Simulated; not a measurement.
Geometry optimisation, RKS B3LYP-D4/def2-SVP.

input.yaml

```yaml
crystal:
  periodic: [false, false, false]
  atoms:
    - { symbol: C, position_ang: [-0.4405, 0.8776, -0.2417] }
    - { symbol: O, position_ang: [0.7675, 0.4731, 0.276] }
    - { symbol: C, position_ang: [0.4494, -0.931, 0.2251] }
    - { symbol: S, position_ang: [-0.5884, -0.6324, -1.1148] }
    - { symbol: H, position_ang: [-1.21246, -0.52314, -2.34077] }
    - { symbol: H, position_ang: [-1.2147, 1.1497, 0.5363] }
    - { symbol: H, position_ang: [1.396, -1.5191, -0.0033] }
    - { symbol: H, position_ang: [0.0919, -1.2711, 1.174] }
basis:
  gaussian: { orbitals: def2-SVP }
hamiltonian:
  xc: b3lyp
  dispersion: d4
relax:
  f_tol: 0.02
  max_steps: 50
```

Launched with:

```bash
$ dft run input.yaml --threads 1 --pin off --max-ram 2048MiB --backend cpu --events-out ev --progress --plain --runs-dir out
```

Problem. Where does it end, and by what steps?

Solution. It converged. After 32 steps the energy has fallen by 4.618 eV; H8 moved furthest, 1.35 Å. Parted: C3–S4 (1.72 → 3.12 Å).

| step | energy less start (eV) | largest force component (eV/Å) | accepted |
| --- | --- | --- | --- |
| 0 | 0.0000 | 6.976 | yes |
| 2 | -2.5593 | 1.913 | yes |
| 4 | -3.3858 | 1.071 | yes |
| 6 | -3.8332 | 1.011 | yes |
| 8 | -4.1755 | 0.972 | yes |
| 10 | -4.4323 | 0.291 | yes |
| 12 | -4.4597 | 0.347 | yes |
| 14 | -4.4690 | 0.041 | yes |
| 16 | -4.4601 | 0.812 | no |
| 18 | -4.4810 | 0.299 | yes |
| 20 | -4.4911 | 0.258 | yes |
| 22 | -4.5212 | 0.212 | yes |
| 24 | -4.5704 | 0.283 | yes |
| 26 | -4.6029 | 0.476 | yes |
| 28 | -4.6140 | 0.182 | yes |
| 30 | -4.6176 | 0.029 | yes |
| 32 | -4.6177 | 0.006 | yes |

```xyz
8
Properties=species:S:1:pos:R:3
C -0.635 0.709 -0.170
O 0.460 0.213 0.350
C 0.911 -1.006 0.372
S -1.841 -0.299 -0.908
H -1.078 -0.833 -1.915
H -0.732 1.788 -0.069
H 1.855 -1.135 0.895
H 0.309 -1.814 -0.045
```

Whether the end is a true minimum wasn't checked by a vibrational analysis.

The run took 2.7 min on 1 thread of Arm Neoverse N1 (shared host), peak memory 0.16 GiB.
